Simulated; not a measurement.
The first iterations of a band of CH3NO2 (7 atoms, charge 0, multiplicity 1).

Computed with RKS revPBE-D4/def2-SVP.

```
movable images  : 7
climbing image  : yes
spring          : 5.0 eV/Å²
optimiser       : quadratic models (default)
start path      : through a guess of the saddle point
force threshold : 0.03 eV/Å
iteration limit : 60
end points      : relaxed
```

Image 0:

```xyz
7
Properties=species:S:1:pos:R:3
N -0.663 0.755 0.530
C 0.153 -0.111 0.047
O 1.132 -0.654 0.801
O 0.238 -0.647 -1.201
H -1.353 1.078 -0.160
H 1.025 -0.237 1.679
H -0.471 -0.253 -1.741
```

Image 8:

```xyz
7
Properties=species:S:1:pos:R:3
N -0.425 0.354 0.666
C 0.513 -0.397 -0.043
O 1.490 -0.921 0.450
O 0.220 -0.548 -1.377
H -0.911 1.119 0.193
H -0.131 0.578 1.618
H -0.694 -0.253 -1.552
```

| iteration | highest image above the first end (eV) | largest band force component (eV/Å) |
| --- | --- | --- |
| 1 | 2.238 | 6.302 |
| 2 | 1.364 | 2.863 |
| 3 | 1.080 | 1.341 |
| 4 | 1.092 | 1.012 |
| 5 | 1.075 | 1.131 |

Does the band converge within its limit, and where does its top end?

It converged. It ended after 16 iterations with the highest image 1.178 eV above the first end. A vibrational analysis at the climbing image gives one clearly imaginary mode, 1739i cm⁻¹: a first-order saddle point. The orbitals stay closed-shell, which can raise the energy where a bond breaks towards radicals; this wasn't checked here.

Run time: 3.1 min on 1 thread of Arm Neoverse V1, on a shared host, peak memory 0.13 GiB.
